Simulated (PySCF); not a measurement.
C3H7O (SMILES C[CH-]OC), charge -1, singlet, at a GFN2-xTB geometry (in this run its highest filled SCF level lies above zero, so its values depend strongly on the basis, on diffuse functions most of all). Base run: DF-R2SCAN/def2-SVP (PySCF).

The PySCF input:
```python
from pyscf import gto, scf, dft

mol = gto.Mole()
mol.atom = '''
    O     0.275249   -0.584207   -0.623035
    C     0.094019    0.903338   -0.294032
    C     1.024605   -1.203596    0.342290
    C    -1.279346    1.022850    0.395882
    H    -0.065096    1.311894   -1.335595
    H     1.248775   -2.231603    0.010340
    H     1.982234   -0.682047    0.532920
    H     0.501825   -1.276230    1.317668
    H    -2.141258    0.558954   -0.131568
    H    -1.248100    0.571009    1.396632
    H    -1.516041    2.086133    0.529044
'''
mol.basis = 'def2-svp'
mol.charge = -1
mol.spin = 0
mol.verbose = 3
mol.build()

mf = dft.RKS(mol)
mf.xc = 'r2scan'
mf = mf.density_fit(auxbasis='def2-universal-jkfit')
mf.kernel()
```

Each row names what was changed in the base input (with any setting that the change needs).

| change | ΔE vs base (kcal/mol) | <S^2> | SCF cycles |
|---|---|---|---|
| base | 0.000 | 0.000 | 11 |
| reference = unrestricted | 0.000 | 0.000 | 11 |
| charge = 1; multiplicity = 1 | 221.5 | 0.000 | 13 |
| charge = -1; multiplicity = 3 | 80.5 | 2.007 | 15 |
| charge = 0; multiplicity = 4 | 164.5 | 3.760 | 13 |
| charge = 0; multiplicity = 2 | 1.95 | 0.754 | 13 |
| charge = 0; multiplicity = 4; reference = restricted open-shell | 167.6 | 3.750 | 33 |
| charge = -1; multiplicity = 3; reference = restricted open-shell | … | 2.000 | 16 |
| charge = -1; multiplicity = 5 | 237.8 | 6.013 | 17 |
| charge = -2; multiplicity = 2 | 185.8 | 0.756 | 15 |
| charge = 0; multiplicity = 2; reference = restricted open-shell | 3.05 | 0.750 | 12 |

Problem. Complete the blank.

Solution. 
- charge = -1; multiplicity = 3; reference = restricted open-shell, ΔE vs base (kcal/mol): 82.1

Open shells are given as the SCF converged; they aren't shown to be the lowest states, and a large step between rows can be another state.

All states are at the same geometry, so the differences are vertical. Another spin state of an ion may lie lower. Anions depend strongly on diffuse functions, and one that lies above the neutral species isn't bound at this level. A row whose <S^2> is well above S(S+1) is a mixture of spin states.
